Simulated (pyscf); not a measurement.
One four-centre exchange on the singlet surface with elements of a group swapped. ωB97M-D3(BJ)/def2-TZVP, kcal/mol, from the separated reactants. PySCF, gas phase, ωB97X-D3(BJ)/def2-SVP geometries.

```csv
step,barrier,reaction energy,imaginary mode (i cm⁻¹)
CH₄ + H₃C–Zn–F → H₃C–Zn–CH₃ + HF,35.3,+27.3,995
CH₄ + H₃C–Zn–Cl → H₃C–Zn–CH₃ + HCl,not given,(withheld),not given
```

Task: One entry is withheld; supply it.

Result: 
- CH₄ + H₃C–Zn–Cl → H₃C–Zn–CH₃ + HCl, reaction energy: +40.5

The fluoride's barrier is that of the saddle that its search found; a lower one may exist. Elements up to Kr have no core potential and no relativistic terms here.
